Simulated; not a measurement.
input.yaml

```yaml
crystal:
  periodic: [false, false, false]
  atoms:
    - { symbol: Si, position_ang: [-0.514899, 0.25969, -0.197103] }
    - { symbol: H, position_ang: [0.357167, -1.27569, 1.809934] }
    - { symbol: H, position_ang: [0.619765, 0.854045, 0.549488] }
    - { symbol: H, position_ang: [-0.805719, 1.153669, -1.352334] }
    - { symbol: H, position_ang: [-0.167007, -1.083949, -0.721066] }
    - { symbol: "N", position_ang: [-1.932208, 0.084774, 0.880267] }
    - { symbol: H, position_ang: [-2.499822, -0.741221, 0.705537] }
    - { symbol: Si, position_ang: [-2.589711, 1.289403, 1.94749] }
    - { symbol: H, position_ang: [-3.170267, 0.636002, 3.152852] }
    - { symbol: H, position_ang: [-1.466034, 2.180946, 2.340128] }
    - { symbol: H, position_ang: [-3.657776, 2.139395, 1.345809] }
    - { symbol: H, position_ang: [-0.31329, -1.096962, 1.946397] }
basis:
  gaussian: { orbitals: "6-31G*" }
hamiltonian:
  xc: b3lyp
  dispersion: d4
relax:
  f_tol: 0.03
  max_steps: 50
```

Run as:

```bash
$ dft run input.yaml --threads 1 --pin off --max-ram 2048MiB --backend cpu --events-out ev --progress --plain --runs-dir out
```

Hardware: 1 thread of Intel(R) Xeon(R) 6975P-C (Granite Rapids) (shared host).

Roughly how long does this run take, and how much memory?

39 s, with a peak of 0.16 GiB, for 21 ionic steps.
